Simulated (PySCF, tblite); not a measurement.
# N2H4: fragmentation of the cation, part 3 of 4

tblite 0.8.0 and PySCF 2.14.0. Atoms count from 0. The steps go on from the part before.

## 25. Fragmentation of the cation: M06-2X/def2-TZVP

This step combines the energies above: geometries from PBE0-D3(BJ)/def2-SVP, zero-point and thermal terms from PBE0-D3(BJ)/def2-SVP.

The job: settings as JSON, then the geometry in Å.

```
{"job": {"kind": "ms", "cap": 5, "geom": {"xc": "PBE0", "basis": "def2-SVP", "d3": "d3bj", "grid": 1}, "hess": 1, "level": {"xc": "M06-2X", "basis": "def2-TZVP", "grid": 3}}, "charge": 0, "multiplicity": 1}
N      0.541370    -0.427655     0.247175
N     -0.539531     0.462981     0.177760
H      0.203706    -1.334289     0.560684
H      1.010997    -0.568330    -0.648480
H     -0.202234     1.407059     0.348773
H     -1.008263     0.464329    -0.729341
```

Output (the driver's rows laid out field by field):

```text
fragmentation thresholds of the radical cation, M06-2X/def2-TZVP // PBE0-D3(BJ)/def2-SVP

row 1
  mz                      31
  route                   bond cut
  ion                     formula H3N2, charge 1, multiplicity 1, smiles N=[NH2+], kept yes, pieces 1, point_group Cs
  lost                    formula H, charge 0, multiplicity 2, smiles [H], kept yes, pieces 1
  threshold_ev            11.1255
  electronic_ev           11.4313
  enthalpy                1078.75

row 2
  mz                      30
  route                   H2 lost
  ion                     formula H2N2, charge 1, multiplicity 2, smiles [N]=[NH2+], kept yes, pieces 1, point_group C2v
  lost                    formula H2, charge 0, multiplicity 1, smiles [H][H], kept yes, pieces 1, point_group Dinfh
  threshold_ev            10.6862
  electronic_ev           11.1428
  enthalpy                1038.86
```

It took 73 s on 1 thread of Arm Neoverse V1, shared host.

Some single points behind these values are not shown above.

In short:

| quantity | value |
| --- | --- |
| vertical ionisation | 10.15 eV |
| adiabatic ionisation | 7.89 eV |

Thresholds above the neutral molecule, for the routes that were computed (an m/z can be reached lower by another route):

```
m/z         ion    lost     route     eV
 30  [N]=[NH2+]  [H][H]   H2 lost  10.69
 31    N=[NH2+]     [H]  bond cut  11.13
```

## 26. Single point (N₂H₄): wavefunction

Geometry: PBE0-D3(BJ)/def2-SVP.

The job: settings as JSON, then the geometry in Å.

```
{"job": {"kind": "sp", "xc": "CCSD(T)", "basis": "ma-def2-TZVP", "grid": 2}, "charge": 0, "multiplicity": 1}
N      0.541370    -0.427655     0.247175
N     -0.539531     0.462981     0.177760
H      0.203706    -1.334289     0.560684
H      1.010997    -0.568330    -0.648480
H     -0.202234     1.407059     0.348773
H     -1.008263     0.464329    -0.729341
```

Level: wavefunction single point, frozen core, gas phase.

What it wrote:

```text
final grid: 43472 points
cycle   1  E = -111.2045108833  dE =  6.671e-02  |g| = 2.931e-01  |ddm| = 1.598e+00
cycle   2  E = -111.2251674430  dE = -2.066e-02  |g| = 6.450e-02  |ddm| = 4.271e-01
cycle   3  E = -111.2262928510  dE = -1.125e-03  |g| = 1.757e-02  |ddm| = 6.454e-02
cycle   4  E = -111.2264365430  dE = -1.437e-04  |g| = 6.383e-03  |ddm| = 2.624e-02
cycle   5  E = -111.2264534814  dE = -1.694e-05  |g| = 2.134e-03  |ddm| = 7.941e-03
cycle   6  E = -111.2264568574  dE = -3.376e-06  |g| = 6.324e-04  |ddm| = 7.263e-03
cycle   7  E = -111.2264572643  dE = -4.070e-07  |g| = 1.105e-04  |ddm| = 2.503e-03
cycle   8  E = -111.2264572748  dE = -1.044e-08  |g| = 1.771e-05  |ddm| = 4.099e-04
cycle   9  E = -111.2264572750  dE = -2.418e-10  |g| = 2.862e-06  |ddm| = 2.038e-04
converged SCF energy = -111.2264572750
E(HF, exact integrals) = -111.2264809286
E(MP2) = -111.6538990505
E(CCSD) = -111.6731713702
E(CCSD(T)) = -111.6885875648
T1 diagnostic = 0.0087
```

Wall time 17 s (1 thread of Arm Neoverse V1, shared host); peak memory 0.62 GiB.

## 27. Single point (N₂H₄+ (doublet)): wavefunction

Geometry: PBE0-D3(BJ)/def2-SVP, that of another charge or spin state.

The job, as its differences from that of step 26:

```diff
@@ -1,2 +1,2 @@
-{"job": {"kind": "sp", "xc": "CCSD(T)", "basis": "ma-def2-TZVP", "grid": 2}, "charge": 0, "multiplicity": 1}
+{"job": {"kind": "sp", "xc": "CCSD(T)", "basis": "ma-def2-TZVP", "grid": 2}, "charge": 1, "multiplicity": 2}
 N      0.541370    -0.427655     0.247175
```

Method: wavefunction single point, frozen core, gas phase.

What it wrote:

```text
final grid: 43472 points
cycle   1  E = -110.8823621351  dE = -4.630e-10  |g| = 1.212e-05  |ddm| = 5.251e-05
converged SCF energy = -110.8823621351
E(HF, exact integrals) = -110.8823745844
E(MP2) = -111.2806374167
E(CCSD) = -111.3037956766
E(CCSD(T)) = -111.3200610152
T1 diagnostic = 0.0276
```

It took 1.7 min on 1 thread of Arm Neoverse V1, shared host; peak memory 3.4 GiB.

## 28. Single point (N2H4): wavefunction

Geometry: PBE0-D3(BJ)/def2-SVP, that of another charge or spin state.

The job: settings as JSON, then the geometry in Å.

```
{"job": {"kind": "sp", "xc": "CCSD(T)", "basis": "ma-def2-TZVP", "grid": 2}, "charge": 0, "multiplicity": 1}
N      0.543540    -0.356922     0.011518
N     -0.539350     0.359533    -0.040397
H      0.944236    -0.600728     0.917236
H      0.937090    -0.740253    -0.847844
H     -0.933162     0.742642     0.818966
H     -0.939988     0.603772    -0.946043
```

Method: wavefunction single point, frozen core, gas phase.

What it wrote:

```text
final grid: 43472 points
cycle   1  E = -111.1529947171  dE =  3.141e-01  |g| = 2.465e-01  |ddm| = 1.773e+00
cycle   2  E = -111.1677173974  dE = -1.472e-02  |g| = 4.591e-02  |ddm| = 2.246e-01
cycle   3  E = -111.1684572128  dE = -7.398e-04  |g| = 1.102e-02  |ddm| = 6.419e-02
cycle   4  E = -111.1684882303  dE = -3.102e-05  |g| = 4.892e-03  |ddm| = 1.102e-02
cycle   5  E = -111.1684946112  dE = -6.381e-06  |g| = 6.250e-04  |ddm| = 5.933e-03
cycle   6  E = -111.1684950461  dE = -4.348e-07  |g| = 2.291e-04  |ddm| = 2.362e-03
cycle   7  E = -111.1684951436  dE = -9.752e-08  |g| = 8.104e-05  |ddm| = 1.365e-03
cycle   8  E = -111.1684951578  dE = -1.421e-08  |g| = 2.463e-05  |ddm| = 6.100e-04
cycle   9  E = -111.1684951589  dE = -1.124e-09  |g| = 4.745e-06  |ddm| = 1.905e-04
converged SCF energy = -111.1684951589
E(HF, exact integrals) = -111.1685207103
E(MP2) = -111.5971818315
E(CCSD) = -111.6145135026
E(CCSD(T)) = -111.6293756729
T1 diagnostic = 0.0088
```

Run time: 18 s. Hardware: 1 thread of Arm Neoverse V1, shared host; peak memory 0.69 GiB.

## 29. Single point (N2H4+ (doublet), N[NH2+]): wavefunction

Geometry: PBE0-D3(BJ)/def2-SVP.

The job, as its differences from that of step 28:

```diff
@@ -1,2 +1,2 @@
-{"job": {"kind": "sp", "xc": "CCSD(T)", "basis": "ma-def2-TZVP", "grid": 2}, "charge": 0, "multiplicity": 1}
+{"job": {"kind": "sp", "xc": "CCSD(T)", "basis": "ma-def2-TZVP", "grid": 2}, "charge": 1, "multiplicity": 2}
 N      0.543540    -0.356922     0.011518
```

Method: wavefunction single point, frozen core, gas phase.

What it wrote:

```text
final grid: 43472 points
cycle   1  E = -110.9606886345  dE = -5.089e-02  |g| = 1.700e-01  |ddm| = 3.494e-01
cycle   2  E = -110.9700652792  dE = -9.377e-03  |g| = 7.426e-02  |ddm| = 1.117e-01
cycle   3  E = -110.9723686246  dE = -2.303e-03  |g| = 1.526e-02  |ddm| = 4.259e-02
cycle   4  E = -110.9726828297  dE = -3.142e-04  |g| = 4.647e-03  |ddm| = 2.655e-02
cycle   5  E = -110.9727165821  dE = -3.375e-05  |g| = 1.374e-03  |ddm| = 8.237e-03
cycle   6  E = -110.9727195171  dE = -2.935e-06  |g| = 3.979e-04  |ddm| = 2.046e-03
cycle   7  E = -110.9727197567  dE = -2.396e-07  |g| = 8.703e-05  |ddm| = 6.907e-04
cycle   8  E = -110.9727197659  dE = -9.225e-09  |g| = 1.328e-05  |ddm| = 1.612e-04
converged SCF energy = -110.9727197659
E(HF, exact integrals) = -110.9727421386
E(MP2) = -111.3631427796
E(CCSD) = -111.3844205310
E(CCSD(T)) = -111.3984953482
T1 diagnostic = 0.0152
```

It took 82 s on 1 thread of Arm Neoverse V1, shared host; peak memory 3.4 GiB.

## 30. Single point (N₂H₃+): wavefunction

Geometry: PBE0-D3(BJ)/def2-SVP.

The job: settings as JSON, then the geometry in Å.

```
{"job": {"kind": "sp", "xc": "CCSD(T)", "basis": "ma-def2-TZVP", "grid": 2}, "charge": 1, "multiplicity": 1}
N      0.729389    -0.101395     0.129402
N     -0.275808     0.562438    -0.037386
H      0.795810    -0.873930    -0.561829
H     -0.438019     1.361861     0.603158
H     -0.991443     0.394749    -0.772954
```

With the program's defaults for keys left out, this is: wavefunction single point, frozen core, gas phase.

What it wrote:

```text
final grid: 38104 points
cycle   1  E = -110.2581942667  dE =  6.312e-01  |g| = 5.907e-01  |ddm| = 1.486e+00
cycle   2  E = -110.3375274294  dE = -7.933e-02  |g| = 3.258e-01  |ddm| = 4.780e-01
cycle   3  E = -110.3551898600  dE = -1.766e-02  |g| = 5.625e-02  |ddm| = 1.537e-01
cycle   4  E = -110.3562144404  dE = -1.025e-03  |g| = 3.274e-02  |ddm| = 5.006e-02
cycle   5  E = -110.3564947914  dE = -2.804e-04  |g| = 8.194e-03  |ddm| = 2.552e-02
cycle   6  E = -110.3565552528  dE = -6.046e-05  |g| = 3.776e-03  |ddm| = 1.485e-02
cycle   7  E = -110.3565641467  dE = -8.894e-06  |g| = 6.980e-04  |ddm| = 6.974e-03
cycle   8  E = -110.3565643930  dE = -2.463e-07  |g| = 1.006e-04  |ddm| = 1.097e-03
cycle   9  E = -110.3565643989  dE = -5.924e-09  |g| = 2.340e-05  |ddm| = 1.480e-04
converged SCF energy = -110.3565643989
E(HF, exact integrals) = -110.3565961363
E(MP2) = -110.7455818202
E(CCSD) = -110.7638525501
E(CCSD(T)) = -110.7807073351
T1 diagnostic = 0.0157
```

It took 11 s on 1 thread of Arm Neoverse V1, shared host; peak memory 0.62 GiB.

## 31. Single point (N₂H₂+ (doublet)): wavefunction

Geometry: PBE0-D3(BJ)/def2-SVP.

The job: settings as JSON, then the geometry in Å.

```
{"job": {"kind": "sp", "xc": "CCSD(T)", "basis": "ma-def2-TZVP", "grid": 2}, "charge": 1, "multiplicity": 2}
N      0.406242    -0.412133     0.275235
N     -0.313397     0.500714    -0.006271
H     -0.207073     1.438879     0.456689
H     -1.073505     0.391218    -0.724682
```

With the program's defaults for keys left out, this is: wavefunction single point, frozen core, gas phase.

What it wrote:

```text
final grid: 32728 points
cycle   1  E = -109.6127100568  dE =  5.590e-01  |g| = 4.459e-01  |ddm| = 1.033e+00
cycle   2  E = -109.7177365966  dE = -1.050e-01  |g| = 2.332e-01  |ddm| = 3.834e-01
cycle   3  E = -109.7373002097  dE = -1.956e-02  |g| = 6.121e-02  |ddm| = 1.244e-01
cycle   4  E = -109.7403844139  dE = -3.084e-03  |g| = 3.179e-02  |ddm| = 5.360e-02
cycle   5  E = -109.7414185911  dE = -1.034e-03  |g| = 1.417e-02  |ddm| = 3.435e-02
cycle   6  E = -109.7419411191  dE = -5.225e-04  |g| = 1.174e-02  |ddm| = 1.953e-02
cycle   7  E = -109.7425048454  dE = -5.637e-04  |g| = 1.104e-02  |ddm| = 2.067e-02
cycle   8  E = -109.7441916374  dE = -1.687e-03  |g| = 8.674e-03  |ddm| = 7.292e-02
cycle   9  E = -109.7450813931  dE = -8.898e-04  |g| = 4.406e-03  |ddm| = 8.113e-02
cycle  10  E = -109.7448632521  dE =  2.181e-04  |g| = 5.550e-03  |ddm| = 3.615e-02
cycle  11  E = -109.7450568955  dE = -1.936e-04  |g| = 3.369e-03  |ddm| = 6.086e-02
cycle  12  E = -109.7451054513  dE = -4.856e-05  |g| = 5.829e-04  |ddm| = 2.223e-02
cycle  13  E = -109.7451073377  dE = -1.886e-06  |g| = 3.642e-04  |ddm| = 6.981e-03
cycle  14  E = -109.7451082235  dE = -8.859e-07  |g| = 7.479e-05  |ddm| = 2.052e-03
cycle  15  E = -109.7451082508  dE = -2.731e-08  |g| = 2.356e-05  |ddm| = 5.995e-04
cycle  16  E = -109.7451082540  dE = -3.142e-09  |g| = 4.324e-06  |ddm| = 1.804e-04
converged SCF energy = -109.7451082540
E(HF, exact integrals) = -109.7451445353
E(MP2) = -110.0759190706
E(CCSD) = -110.1081450083
E(CCSD(T)) = -110.1233178254
T1 diagnostic = 0.0613
```

Run time: 43 s. Hardware: 1 thread of Arm Neoverse V1, shared host; peak memory 2 GiB.

## 32. Fragmentation of the cation: CCSD(T)/ma-def2-TZVP

This step combines the energies above: geometries from PBE0-D3(BJ)/def2-SVP, zero-point and thermal terms from PBE0-D3(BJ)/def2-SVP.

The job: settings as JSON, then the geometry in Å.

```
{"job": {"kind": "ms", "cap": 5, "geom": {"xc": "PBE0", "basis": "def2-SVP", "d3": "d3bj", "grid": 1}, "hess": 1, "level": {"xc": "CCSD(T)", "basis": "ma-def2-TZVP"}}, "charge": 0, "multiplicity": 1}
N      0.541370    -0.427655     0.247175
N     -0.539531     0.462981     0.177760
H      0.203706    -1.334289     0.560684
H      1.010997    -0.568330    -0.648480
H     -0.202234     1.407059     0.348773
H     -1.008263     0.464329    -0.729341
```

Output (the driver's rows laid out field by field):

```text
fragmentation thresholds of the radical cation, CCSD(T)/ma-def2-TZVP // PBE0-D3(BJ)/def2-SVP

row 1
  mz                      31
  route                   bond cut
  ion                     formula H3N2, charge 1, multiplicity 1, smiles N=[NH2+], kept yes, pieces 1, point_group Cs
  lost                    formula H, charge 0, multiplicity 2, smiles [H], kept yes, pieces 1
  threshold_ev            10.7984
  electronic_ev           11.1042
  enthalpy                1047.19

row 2
  mz                      30
  route                   H2 lost
  ion                     formula H2N2, charge 1, multiplicity 2, smiles [N]=[NH2+], kept yes, pieces 1, point_group C2v
  lost                    formula H2, charge 0, multiplicity 1, smiles [H][H], kept yes, pieces 1, point_group Dinfh
  threshold_ev            10.3524
  electronic_ev           10.809
  enthalpy                1006.64
  flags                   spin_contaminated
```

Wall time 4.5 min (1 thread of Arm Neoverse V1, shared host).

Some single points behind these values are not shown above.

Key values:

| quantity | value |
| --- | --- |
| vertical ionisation | 10.03 eV |
| adiabatic ionisation | 7.85 eV |

Thresholds above the neutral molecule, for the routes that were computed (an m/z can be reached lower by another route):

| m/z | ion | lost | route | eV |
| --- | --- | --- | --- | --- |
| 30 | [N]=[NH2+] | [H][H] | H2 lost | 10.35 |
| 31 | N=[NH2+] | [H] | bond cut | 10.80 |

## 33. Single point (N2H4): wavefunction

Geometry: PBE0-D3(BJ)/def2-SVP.

The job: settings as JSON, then the geometry in Å.

```
{"job": {"kind": "sp", "xc": "MP2", "basis": "ma-def2-TZVP", "grid": 2}, "charge": 0, "multiplicity": 1}
N      0.541370    -0.427655     0.247175
N     -0.539531     0.462981     0.177760
H      0.203706    -1.334289     0.560684
H      1.010997    -0.568330    -0.648480
H     -0.202234     1.407059     0.348773
H     -1.008263     0.464329    -0.729341
```

Method: wavefunction single point, frozen core, gas phase.

What it wrote:

```text
final grid: 43472 points
cycle   1  E = -111.2045108833  dE =  6.671e-02  |g| = 2.931e-01  |ddm| = 1.598e+00
cycle   2  E = -111.2251674430  dE = -2.066e-02  |g| = 6.450e-02  |ddm| = 4.271e-01
cycle   3  E = -111.2262928510  dE = -1.125e-03  |g| = 1.757e-02  |ddm| = 6.454e-02
cycle   4  E = -111.2264365430  dE = -1.437e-04  |g| = 6.383e-03  |ddm| = 2.624e-02
cycle   5  E = -111.2264534814  dE = -1.694e-05  |g| = 2.134e-03  |ddm| = 7.941e-03
cycle   6  E = -111.2264568574  dE = -3.376e-06  |g| = 6.324e-04  |ddm| = 7.263e-03
cycle   7  E = -111.2264572643  dE = -4.070e-07  |g| = 1.105e-04  |ddm| = 2.503e-03
cycle   8  E = -111.2264572748  dE = -1.044e-08  |g| = 1.771e-05  |ddm| = 4.099e-04
cycle   9  E = -111.2264572750  dE = -2.418e-10  |g| = 2.862e-06  |ddm| = 2.038e-04
converged SCF energy = -111.2264572750
E(HF, exact integrals) = -111.2264809286
E(MP2) = -111.6538990326
```

Run time: 1.2 s. Hardware: 1 thread of Arm Neoverse V1, shared host.

## 34. Single point (N₂H₄+ (doublet)): wavefunction

Geometry: PBE0-D3(BJ)/def2-SVP, that of another charge or spin state.

The job, as its differences from that of step 33:

```diff
@@ -1,2 +1,2 @@
-{"job": {"kind": "sp", "xc": "MP2", "basis": "ma-def2-TZVP", "grid": 2}, "charge": 0, "multiplicity": 1}
+{"job": {"kind": "sp", "xc": "MP2", "basis": "ma-def2-TZVP", "grid": 2}, "charge": 1, "multiplicity": 2}
 N      0.541370    -0.427655     0.247175
```

Method: wavefunction single point, frozen core, gas phase.

What it wrote:

```text
final grid: 43472 points
cycle   1  E = -110.8823621351  dE = -4.630e-10  |g| = 1.212e-05  |ddm| = 5.251e-05
converged SCF energy = -110.8823621351
E(HF, exact integrals) = -110.8823745844
E(MP2) = -111.2806373928
```

It took 2.7 s on 1 thread of Arm Neoverse V1, shared host.

## 35. Single point (N2H4): wavefunction

Geometry: PBE0-D3(BJ)/def2-SVP, that of another charge or spin state.

The job: settings as JSON, then the geometry in Å.

```
{"job": {"kind": "sp", "xc": "MP2", "basis": "ma-def2-TZVP", "grid": 2}, "charge": 0, "multiplicity": 1}
N      0.543540    -0.356922     0.011518
N     -0.539350     0.359533    -0.040397
H      0.944236    -0.600728     0.917236
H      0.937090    -0.740253    -0.847844
H     -0.933162     0.742642     0.818966
H     -0.939988     0.603772    -0.946043
```

Level: wavefunction single point, frozen core, gas phase.

What it wrote:

```text
final grid: 43472 points
cycle   1  E = -111.1529947171  dE =  3.141e-01  |g| = 2.465e-01  |ddm| = 1.773e+00
cycle   2  E = -111.1677173974  dE = -1.472e-02  |g| = 4.591e-02  |ddm| = 2.246e-01
cycle   3  E = -111.1684572128  dE = -7.398e-04  |g| = 1.102e-02  |ddm| = 6.419e-02
cycle   4  E = -111.1684882303  dE = -3.102e-05  |g| = 4.892e-03  |ddm| = 1.102e-02
cycle   5  E = -111.1684946112  dE = -6.381e-06  |g| = 6.250e-04  |ddm| = 5.933e-03
cycle   6  E = -111.1684950461  dE = -4.348e-07  |g| = 2.291e-04  |ddm| = 2.362e-03
cycle   7  E = -111.1684951436  dE = -9.752e-08  |g| = 8.104e-05  |ddm| = 1.365e-03
cycle   8  E = -111.1684951578  dE = -1.421e-08  |g| = 2.463e-05  |ddm| = 6.100e-04
cycle   9  E = -111.1684951589  dE = -1.124e-09  |g| = 4.745e-06  |ddm| = 1.905e-04
converged SCF energy = -111.1684951589
E(HF, exact integrals) = -111.1685207103
E(MP2) = -111.5971821081
```

Wall time 1.2 s (1 thread of Arm Neoverse V1, shared host).

## 36. Single point (N2H4+ (doublet), N[NH2+]): wavefunction

Geometry: PBE0-D3(BJ)/def2-SVP.

The job, as its differences from that of step 35:

```diff
@@ -1,2 +1,2 @@
-{"job": {"kind": "sp", "xc": "MP2", "basis": "ma-def2-TZVP", "grid": 2}, "charge": 0, "multiplicity": 1}
+{"job": {"kind": "sp", "xc": "MP2", "basis": "ma-def2-TZVP", "grid": 2}, "charge": 1, "multiplicity": 2}
 N      0.543540    -0.356922     0.011518
```

Method: wavefunction single point, frozen core, gas phase.

What it wrote:

```text
final grid: 43472 points
cycle   1  E = -110.9606886345  dE = -5.089e-02  |g| = 1.700e-01  |ddm| = 3.494e-01
cycle   2  E = -110.9700652792  dE = -9.377e-03  |g| = 7.426e-02  |ddm| = 1.117e-01
cycle   3  E = -110.9723686246  dE = -2.303e-03  |g| = 1.526e-02  |ddm| = 4.259e-02
cycle   4  E = -110.9726828297  dE = -3.142e-04  |g| = 4.647e-03  |ddm| = 2.655e-02
cycle   5  E = -110.9727165821  dE = -3.375e-05  |g| = 1.374e-03  |ddm| = 8.237e-03
cycle   6  E = -110.9727195171  dE = -2.935e-06  |g| = 3.979e-04  |ddm| = 2.046e-03
cycle   7  E = -110.9727197567  dE = -2.396e-07  |g| = 8.703e-05  |ddm| = 6.907e-04
cycle   8  E = -110.9727197659  dE = -9.225e-09  |g| = 1.328e-05  |ddm| = 1.612e-04
converged SCF energy = -110.9727197659
E(HF, exact integrals) = -110.9727421386
E(MP2) = -111.3631426483
```

It took 2 s on 1 thread of Arm Neoverse V1, shared host.

(Part 3 of 4 ends here.)
